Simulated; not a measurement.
Molecular dynamics of H₃N₂P

input.yaml

```yaml
crystal:
  periodic: [false, false, false]
  atoms:
    - { symbol: "N", position_ang: [-0.448264, 0.532557, -2.949582] }
    - { symbol: "N", position_ang: [0.294789, 0.152434, -2.093393] }
    - { symbol: P, position_ang: [-0.241942, 0.131417, 1.704293] }
    - { symbol: H, position_ang: [-0.513895, -1.218004, 1.350757] }
    - { symbol: H, position_ang: [1.157024, -0.11294, 1.65325] }
    - { symbol: H, position_ang: [-0.247712, 0.514536, 0.334675] }
basis:
  gaussian: { orbitals: STO-3G }
hamiltonian:
  xc: pbe
md:
  timestep: 0.5
  n_steps: 266
  ensemble: nvt_langevin
  temperature: 300.0
  initial_velocities: maxwell_boltzmann
  seed: 563204
  friction: 0.01
  masses: [{ species: H, mass: 2.014 }]
scf:
  lower_state_search: "off"
```

Launched with:

```bash
$ dft run input.yaml --threads 1 --pin off --max-ram 2048MiB --backend cpu --events-out ev --progress --plain --runs-dir out
```

It starts from a relaxed structure.

Output, in part (one step line in 9, the closing report, with atoms numbered from 0):

```
md step     0: t =     0.00 fs  T =   250.0 K  F+E_penalty+E_count = -12164.45562106 eV  E_kin = 0.193890 eV  (13 SCF iters)
md step     9: t =     4.50 fs  T =   222.4 K  F+E_penalty+E_count = -12164.42051368 eV  E_kin = 0.172514 eV  (18 SCF iters)
md step    18: t =     9.00 fs  T =   209.2 K  F+E_penalty+E_count = -12164.43256215 eV  E_kin = 0.162276 eV  (18 SCF iters)
md step    27: t =    13.50 fs  T =   134.3 K  F+E_penalty+E_count = -12164.42358035 eV  E_kin = 0.104167 eV  (12 SCF iters)
md step    36: t =    18.00 fs  T =   145.9 K  F+E_penalty+E_count = -12164.42574619 eV  E_kin = 0.113123 eV  (13 SCF iters)
md step    45: t =    22.50 fs  T =    98.3 K  F+E_penalty+E_count = -12164.43814567 eV  E_kin = 0.076239 eV  (19 SCF iters)
md step    54: t =    27.00 fs  T =   127.7 K  F+E_penalty+E_count = -12164.42892435 eV  E_kin = 0.099041 eV  (19 SCF iters)
md step    63: t =    31.50 fs  T =   158.5 K  F+E_penalty+E_count = -12164.40932975 eV  E_kin = 0.122951 eV  (12 SCF iters)
md step    72: t =    36.00 fs  T =   117.4 K  F+E_penalty+E_count = -12164.40846194 eV  E_kin = 0.091046 eV  (12 SCF iters)
md step    81: t =    40.50 fs  T =   151.2 K  F+E_penalty+E_count = -12164.40462323 eV  E_kin = 0.117268 eV  (19 SCF iters)
md step    90: t =    45.00 fs  T =   210.6 K  F+E_penalty+E_count = -12164.43189937 eV  E_kin = 0.163330 eV  (19 SCF iters)
md step    99: t =    49.50 fs  T =   206.8 K  F+E_penalty+E_count = -12164.37678872 eV  E_kin = 0.160417 eV  (18 SCF iters)
md step   108: t =    54.00 fs  T =   270.7 K  F+E_penalty+E_count = -12164.39600163 eV  E_kin = 0.209935 eV  (18 SCF iters)
md step   117: t =    58.50 fs  T =   298.8 K  F+E_penalty+E_count = -12164.36592949 eV  E_kin = 0.231759 eV  (18 SCF iters)
md step   126: t =    63.00 fs  T =   285.7 K  F+E_penalty+E_count = -12164.41437144 eV  E_kin = 0.221567 eV  (18 SCF iters)
md step   135: t =    67.50 fs  T =   222.0 K  F+E_penalty+E_count = -12164.36812861 eV  E_kin = 0.172180 eV  (19 SCF iters)
md step   144: t =    72.00 fs  T =   237.5 K  F+E_penalty+E_count = -12164.38853258 eV  E_kin = 0.184166 eV  (19 SCF iters)
md step   153: t =    76.50 fs  T =   222.0 K  F+E_penalty+E_count = -12164.39412551 eV  E_kin = 0.172138 eV  (18 SCF iters)
md step   162: t =    81.00 fs  T =   246.2 K  F+E_penalty+E_count = -12164.38500446 eV  E_kin = 0.190926 eV  (12 SCF iters)
md step   171: t =    85.50 fs  T =   211.3 K  F+E_penalty+E_count = -12164.34283899 eV  E_kin = 0.163883 eV  (18 SCF iters)
md step   180: t =    90.00 fs  T =   341.0 K  F+E_penalty+E_count = -12164.40534235 eV  E_kin = 0.264461 eV  (18 SCF iters)
md step   189: t =    94.50 fs  T =   239.2 K  F+E_penalty+E_count = -12164.31762658 eV  E_kin = 0.185504 eV  (18 SCF iters)
md step   198: t =    99.00 fs  T =   289.8 K  F+E_penalty+E_count = -12164.37159658 eV  E_kin = 0.224731 eV  (18 SCF iters)
md step   207: t =   103.50 fs  T =   211.7 K  F+E_penalty+E_count = -12164.31701154 eV  E_kin = 0.164164 eV  (18 SCF iters)
md step   216: t =   108.00 fs  T =   301.0 K  F+E_penalty+E_count = -12164.38828743 eV  E_kin = 0.233425 eV  (18 SCF iters)
md step   225: t =   112.50 fs  T =   194.9 K  F+E_penalty+E_count = -12164.31651868 eV  E_kin = 0.151193 eV  (12 SCF iters)
md step   234: t =   117.00 fs  T =   252.8 K  F+E_penalty+E_count = -12164.36790818 eV  E_kin = 0.196065 eV  (19 SCF iters)
md step   243: t =   121.50 fs  T =   258.0 K  F+E_penalty+E_count = -12164.36881303 eV  E_kin = 0.200106 eV  (18 SCF iters)
md step   252: t =   126.00 fs  T =   295.3 K  F+E_penalty+E_count = -12164.38304688 eV  E_kin = 0.229020 eV  (18 SCF iters)
md step   261: t =   130.50 fs  T =   180.1 K  F+E_penalty+E_count = -12164.31729493 eV  E_kin = 0.139699 eV  (13 SCF iters)
md step   266: t =   133.00 fs  T =   213.1 K  F+E_penalty+E_count = -12164.33693036 eV  E_kin = 0.165271 eV  (12 SCF iters)
Total energy: -12164.33694718 eV, -447.0311375250 hartree
Atom 0 at    -0.313518    -0.189394    -3.254612 Å, force     0.225641     0.455608     1.647723 eV/Å
Atom 1 at    -0.153979     0.130223    -2.097558 Å, force    -0.227029    -0.456190    -1.642545 eV/Å
Atom 2 at    -0.035205     0.335068     2.005166 Å, force    -0.200397    -0.593487     0.803699 eV/Å
Atom 3 at    -0.225681    -1.006861     2.508500 Å, force    -0.629357     0.650073    -0.116838 eV/Å
Atom 4 at     1.107149    -0.220248     1.433527 Å, force     0.808108     0.247847    -0.707481 eV/Å
Atom 5 at    -0.799647     0.118090     0.827413 Å, force     0.023035    -0.303852     0.015442 eV/Å
Dipole moment:    -0.003605    -0.099886    -0.090457 e Å
```

All steps were run. The mean temperature of the second half is 17 % below the set value. A run of 0.13 ps of so small a system gives no equilibrium averages. Limits of this set-up: minimal basis.

The same pairs are bonded in the first frame and the last. Pairs count as bonded within 1.25 times the sum of covalent radii (0.12 Å more for H–H).

Last frame:

```xyz
6
Properties=species:S:1:pos:R:3
N -0.314 -0.189 -3.255
N -0.154 0.130 -2.098
P -0.035 0.335 2.005
H -0.226 -1.007 2.509
H 1.107 -0.220 1.433
H -0.800 0.118 0.827
```

The run took 98 s on 1 thread of Arm Neoverse V2 (shared host), peak memory 0.18 GiB.
